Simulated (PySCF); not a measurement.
Predicted microwave data (PBE0-D3(BJ)/def2-TZVP geometry optimisation, gas phase in PySCF 2.14.0) for one isomer of C3H5F:

```
Rotational constants : A = 17569, B = 6011, C = 4608 MHz
Dipole components    : |μa| = 0.68 D, |μb| = 1.56 D, |μc| = 0.00 D
Inertial defect      : -3.17 u·Å²
κ                    : -0.78
```

Task: Which structure is it? (One computed conformer of each.)
A. `FC1CC1`
B. `[CH2:1]=[CH:2][CH2:3][F:4]` with C1–C2–C3–F4 1°

Result: B. It is C=CCF, an asymmetric top, point group Cs. The candidates at the same level (rigid rotor, commonest isotopes):

| SMILES | A (MHz) | B (MHz) | C (MHz) | μa (D) | μb (D) | μc (D) | Δ (u·Å²) | point group | rotor |
| --- | --- | --- | --- | --- | --- | --- | --- | --- | --- |
| FC1CC1 | 17287 | 6913 | 6005 | 1.58 | 0.00 | 0.64 | -18.18 | Cs | asymmetric top |
| C=CCF | 17569 | 6011 | 4608 | 0.68 | 1.56 | 0.00 | -3.17 | Cs | asymmetric top |

`FC1CC1` has C 30 % too high. In the right answer the mirror of this Cs structure is the ab plane, so μc vanishes by symmetry (the 0.01 D computed is a residue). No structure here is proved a minimum.

Time and hardware: of two timed runs behind this (PBE0-D3(BJ)/def2-TZVP geometry optimisation; inputs of 9 atoms), the shorter took 40 s of wall time and the longer 49 s, on one thread of Arm Neoverse V1. The hosts were shared with other jobs, which can slow a run.
